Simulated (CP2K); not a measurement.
**BNH6 (SMILES [BH3-][NH3+]): PM6**

Aim: the energy change on altering one bond length of BNH6 at PM6, from 2 runs. 

Program for the calculation: CP2K 2026.2.

4 further runs of the same task are left out: 2 that didn't finish, 2 set aside as unsound or not needed.

### Step 1. The molecule

BNH6 has 8 atoms, charge 0, and is taken as a singlet. As SMILES, `[BH3-][NH3+]`. The coordinates come from a PBE0-D4/def2-TZVP relaxation.

Bond lengths: B1–N2 1.639 Å, B1–H3 1.212 Å, B1–H4 1.212 Å, B1–H5 1.212 Å, N2–H6 1.015 Å, N2–H7 1.015 Å, N2–H8 1.015 Å. Some angles: B1–N2–H6 110.9°, B1–N2–H7 110.9°, B1–N2–H8 110.9°, N2–B1–H3 105.3°, N2–B1–H4 105.3°, N2–B1–H5 105.3°, H6–N2–H7 108.0°, H6–N2–H8 108.0°, H7–N2–H8 108.0°, H3–B1–H4 113.3°.

### Step 2. A single-point energy at PM6

mol.inp reads:

```
&GLOBAL
   PROJECT_NAME mol
   RUN_TYPE ENERGY
   PRINT_LEVEL MEDIUM
&END GLOBAL

&FORCE_EVAL
   METHOD QS
   &DFT
      &QS
         METHOD PM6
         EPS_DEFAULT 1.0E-10
         &SE
            &COULOMB
               CUTOFF [angstrom] 50
               RC_RANGE [angstrom] 0
            &END COULOMB
            &EXCHANGE
               CUTOFF [angstrom] 50
               RC_RANGE [angstrom] 0
            &END EXCHANGE
         &END SE
      &END QS
      &POISSON
         PERIODIC NONE
         POISSON_SOLVER ANALYTIC
      &END POISSON
      &SCF
         SCF_GUESS ATOMIC
         EPS_SCF 1.0E-07
         MAX_SCF 50
         &OT
            MINIMIZER CG
            PRECONDITIONER FULL_SINGLE_INVERSE
         &END OT
         &OUTER_SCF
            EPS_SCF 1.0E-07
            MAX_SCF 5
         &END OUTER_SCF
      &END SCF
      &PRINT
         &MOMENTS
            PERIODIC F
            REFERENCE COM
            MAX_MOMENT 1
         &END MOMENTS
         &MO_CUBES
            NLUMO 3
            NHOMO -1
            WRITE_CUBE F
         &END MO_CUBES
         &HIRSHFELD OFF
         &END HIRSHFELD
      &END PRINT
   &END DFT
   &SUBSYS
      &CELL
         ABC 12.5 12.1 12.9
         PERIODIC NONE
      &END CELL
      &COORD
         UNIT bohr
         B     -0.3615046     0.4739433    -1.4652936
         N      0.3902284    -0.4820691     1.3827126
         H     -0.1477766    -1.3764765    -2.7986844
         H     -2.5182490     1.2277551    -1.2986198
         H      1.1421505     2.1289655    -1.9622916
         H      0.2660734     0.9580911     2.6431599
         H      2.1856572    -1.1551896     1.4273101
         H     -0.7823466    -1.8831121     1.9662600
      &END COORD
      &TOPOLOGY
         &CENTER_COORDINATES
         &END CENTER_COORDINATES
      &END TOPOLOGY
   &END SUBSYS
&END FORCE_EVAL
```

Started as:

```
$ OMP_NUM_THREADS=1 cp2k.psmp -i mol.inp > mol.out 2>&1
```

What it wrote (excerpt; [...] marks lines left out):

```text
CP2K| version string:                                       CP2K version 2026.2
[...]
 GLOBAL| Method name                                                        CP2K
[...]
 GLOBAL| Run type                                                         ENERGY
[...]
                             - Atoms:                                          8
[...]
                             - Spherical basis functions:                     14
[...]
 Number of electrons:                                                         14
[...]
     1 OT CG       0.80E-01    0.0     0.42355578        -8.7490534689 -8.75E+00
[...]
     2 OT CG       0.27E+00    0.0     0.00000008       -11.6510922068 -5.63E-13
  *** SCF run converged in     2 steps ***
  Core-core repulsion energy [eV]:                            567.23851051345343
  Core Hamiltonian energy [eV]:                              -477.22978445595021
  Two-electron integral energy [eV]:                         -814.10213689232694
  Electronic energy [eV]:                                    -884.28085290211368
  Total energy [eV]:                                         -317.04234238866019
  Atomic reference energy [eV]:                               316.31066665030636
  Heat of formation [kcal/mol]:                               -16.87284469858139
[...]
 SE_DIPOLE| Moment [Debye]         -1.42927835       1.81764321      -5.41470966
 SE_DIPOLE| Derivative [a.u.]       0.00000000       0.00000000       0.00000000
 *** WARNING in qs_scf_post_se.F:140 :: Printing of MO cube files not ***
 *** implemented for Semi-Empirical method.                           ***
 ENERGY| Total FORCE_EVAL ( QS ) energy [hartree]            -11.651092206847547
[...]
```

It took 1.7 s on 1 thread of Intel Xeon Platinum 8259CL at 2.50GHz (Skylake/Cascade Lake), shared host; peak memory 0.19 GiB.

### Step 3. The distorted shape at the same level

run.inp reads:

```
&FORCE_EVAL
 METHOD QS
 &DFT
  # Quickstep
  &QS
   METHOD PM6
   EPS_DEFAULT 1.0E-10
   &SE
    &COULOMB
     CUTOFF [angstrom] 50
     RC_RANGE [angstrom] 0
    &END COULOMB
    &EXCHANGE
     CUTOFF [angstrom] 50
     RC_RANGE [angstrom] 0
    &END EXCHANGE
   &END SE
  &END QS
  # no periodic images
  &POISSON
   PERIODIC NONE
   POISSON_SOLVER ANALYTIC
  &END POISSON
  # SCF settings
  &SCF
   SCF_GUESS ATOMIC
   EPS_SCF 1.0E-07
   MAX_SCF 50
   &OT
    MINIMIZER CG
    PRECONDITIONER FULL_SINGLE_INVERSE
   &END OT
   &OUTER_SCF
    EPS_SCF 1.0E-07
    MAX_SCF 5
   &END OUTER_SCF
  &END SCF
  &PRINT
   &MOMENTS
    PERIODIC F
    REFERENCE COM
    MAX_MOMENT 1
   &END MOMENTS
   &MO_CUBES
    NLUMO 3
    NHOMO -1
    WRITE_CUBE F
   &END MO_CUBES
   &HIRSHFELD OFF
   &END HIRSHFELD
  &END PRINT
 &END DFT
 # structure
 &SUBSYS
  # box in angstrom
  &CELL
   ABC 12.5 12.3 13.2
   PERIODIC NONE
  &END CELL
  &COORD
   UNIT bohr
   B     -0.4683611     1.3990909    -0.7986436
   N      0.2833720     0.4430784     2.0493626
   H     -0.1477766    -1.3764765    -2.7986844
   H     -2.6251055     2.1529026    -0.6319698
   H      1.0352940     3.0541130    -1.2956416
   H      0.1592170     1.8832387     3.3098100
   H      2.0788008    -0.2300420     2.0939602
   H     -0.8892031    -0.9579645     2.6329101
  &END COORD
  &TOPOLOGY
   &CENTER_COORDINATES
   &END CENTER_COORDINATES
  &END TOPOLOGY
 &END SUBSYS
&END FORCE_EVAL

&GLOBAL
 PROJECT run
 RUN_TYPE ENERGY
 PRINT_LEVEL MEDIUM
&END GLOBAL
```

Started as:

```
$ OMP_NUM_THREADS=1 cp2k.psmp -i run.inp > run.out 2>&1
```

What it wrote (excerpt; [...] marks lines left out):

```text
CP2K| version string:                                       CP2K version 2026.2
[...]
 GLOBAL| Method name                                                        CP2K
[...]
 GLOBAL| Run type                                                         ENERGY
[...]
                             - Atoms:                                          8
[...]
                             - Spherical basis functions:                     14
[...]
 Number of electrons:                                                         14
[...]
     1 OT CG       0.80E-01    0.0     0.41468235        -8.8090795812 -8.81E+00
[...]
     5 OT CG       0.28E+00    0.0     0.00000009       -11.5542151129 -2.65E-13
  *** SCF run converged in     5 steps ***
  Core-core repulsion energy [eV]:                            552.19170694151808
  Core Hamiltonian energy [eV]:                              -473.25191520618165
  Two-electron integral energy [eV]:                         -786.69194866577288
  Electronic energy [eV]:                                    -866.59788953906798
  Total energy [eV]:                                         -314.40618259754996
  Atomic reference energy [eV]:                               316.31066665030636
  Heat of formation [kcal/mol]:                                43.91844907332842
[...]
 SE_DIPOLE| Moment [Debye]         -1.41496627       1.73091493      -5.45343621
 SE_DIPOLE| Derivative [a.u.]       0.00000000       0.00000000       0.00000000
 *** WARNING in qs_scf_post_se.F:140 :: Printing of MO cube files not ***
 *** implemented for Semi-Empirical method.                           ***
 ENERGY| Total FORCE_EVAL ( QS ) energy [hartree]            -11.554215112870752
[...]
```

It took 1.7 s on 1 thread of Intel Xeon Platinum 8259CL at 2.50GHz (Skylake/Cascade Lake), shared host; peak memory 0.19 GiB.

### Step 4. Summary of results

At PM6:

| quantity | value |
| --- | --- |
| first shape: total energy | -11.65109 Eh |
| first shape: dipole moment | 5.89 D |
| first shape: heat of formation | -16.9 kcal/mol |
| distorted shape: total energy | -11.55422 Eh |
| distorted shape: dipole moment | 5.89 D |
| distorted shape: heat of formation | 43.9 kcal/mol |
| energy change with the B1–H3 bond stretched from 1.212 to 1.818 Å | 2.636 eV |

With the B1–H3 bond stretched from 1.212 to 1.818 Å the energy rises by 2.64 eV (254 kJ/mol). The first shape isn't relaxed at this level, so the change isn't measured from a minimum.
